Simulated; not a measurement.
Stretching the Si1–H2 bond in SiH (multiplicity 2 held). Energies count from the point at 1.530 Å.


R- and RO- levels are restricted; in cc, def2 and unpolarised 6-31G sets they are followed outwards from rest. U- levels take the lowest unrestricted solution at each point, which mixes spins at long bonds. Full CI gives the lowest state of the spin. Levels need not reach the same state.

Frozen-core correlation.

Run with an electronic-structure code. Each number belongs to the level named beside it.

The comparison value is 300.6 kJ/mol (FCI/cc-pV(T+d)Z). Full CI is exact for the correlated electrons in its own basis alone.

Order these levels by the size of their error in the energy at R = 6.118 Å, against full CI in the same basis, smallest first: U-SCS-MP2/cc-pV(T+d)Z, RO-HF/cc-pV(T+d)Z, U-CCSD/cc-pV(T+d)Z, U-HF/cc-pV(T+d)Z. Give each level's value less the comparison value.

U-CCSD/cc-pV(T+d)Z (-2.2 kJ/mol), U-SCS-MP2/cc-pV(T+d)Z (-5.9 kJ/mol), U-HF/cc-pV(T+d)Z (-81.6 kJ/mol), RO-HF/cc-pV(T+d)Z (367.9 kJ/mol)

Doubts at one or more of the structures used: a spin-contaminated determinant (U-SCS-MP2/cc-pV(T+d)Z, U-CCSD/cc-pV(T+d)Z, U-HF/cc-pV(T+d)Z); a restricted determinant that unrestricted orbitals would lower (RO-HF/cc-pV(T+d)Z).
